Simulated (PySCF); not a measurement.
## Level sweep

Compound: trifluoroethylene, C₂HF₃.
Structure used (PBE0-D3(BJ)/def2-SVP), in Å, numbered top down from 1:
```
atom  x, y, z in Å
F1     0.9911    1.4613    0.1465
C2     0.6715    0.1754    0.0669
C3    -0.5935   -0.2139   -0.0617
F4    -1.6220    0.5892   -0.1230
F5    -0.9423   -1.4743   -0.1414
H6     1.4951   -0.5376    0.1127
```

PySCF, dipoles from the SCF density, polarisabilities from static response with core orbitals frozen. Isolated species at its PBE0-D3(BJ)/def2-SVP geometry, gas phase.

Reference dipole: 1.400 D (measured, gas; NIST CCCBDB Release 22 (SRD 101), experimental dipoles). The anisotropy is √(½[(α1 − α2)² + (α2 − α3)² + (α3 − α1)²]).

```tsv
level	μ (D)	error (%)	α (Å³)	anisotropy (Å³)
LDA/def2-SVPD	1.181	-15.7	4.36	2.12
PBE/def2-SVPD	1.131	-19.2	4.36	2.15
B3LYP/def2-SVPD	1.260	-10.0	4.22	2.10
PBE0/def2-SVPD	1.248	-10.8	4.17	2.06
BHandHLYP/def2-SVPD	1.378	-1.6	4.05	2.04
CAM-B3LYP/def2-SVPD	1.312	-6.3	4.19	2.11
wB97X-D/def2-SVPD	1.273	-9.1	4.20	2.04
LC-wPBE/def2-SVPD	1.298	-7.3	4.17	2.13
HF/def2-SVPD	1.474	+5.3	3.91	1.99
PBE0/6-31G*	1.111	-20.6	3.18	2.43
PBE0/def2-SVP	1.182	-15.6	3.18	2.24
PBE0/6-31+G*	1.322	-5.6	3.85	2.22
PBE0/aug-cc-pVDZ	1.211	-13.5	4.19	2.04
PBE0/def2-TZVP	1.193	-14.8	3.84	2.10
PBE0/def2-TZVPD	1.195	-14.6	4.27	2.03
PBE0/aug-cc-pVTZ	1.197	-14.5	4.27	2.02
```

For the dipole, the smallest error is 1.6% (BHandHLYP/def2-SVPD) and the largest 20.6% (PBE0/6-31G*). The dipole runs from 1.11 D (PBE0/6-31G*) to 1.47 D (HF/def2-SVPD). No reference polarisability is at hand; against PBE0 in the largest diffuse basis at hand (aug-cc-pVTZ) the other PBE0 rows deviate by 6-31G* -25%, def2-SVP -26%, 6-31+G* -10%, def2-SVPD -2%, aug-cc-pVDZ -2%, def2-TZVP -10%, def2-TZVPD 0%. In one basis (def2-SVPD) the functionals order the polarisability from HF (lowest) to LDA (highest), a spread of 12%. With PBE0 the polarisability is 3.40 Å³ without diffuse functions (mean of 6-31G*, def2-SVP and def2-TZVP) and 4.15 Å³ with them (mean of 6-31+G*, def2-SVPD, aug-cc-pVDZ, def2-TZVPD and aug-cc-pVTZ). Measured values can belong to vibrating molecules; the computed ones are for one fixed geometry.

Timing: 16 timed runs behind this (inputs of 6 atoms) needed 2.8 to 19 s of wall time each (median 12 s), on one thread of Arm Neoverse V1. Of these: TDDFT HF/def2-SVPD, 2.8 s; TDDFT PBE0/6-31+G*, 4.7 s; TDDFT PBE0/def2-TZVP, 10 s; TDDFT PBE0/def2-SVPD, 14 s; TDDFT CAM-B3LYP/def2-SVPD, 14 s; TDDFT PBE0/aug-cc-pVTZ, 19 s. This isn't a like-for-like benchmark. The hosts were shared, so the times are rough.
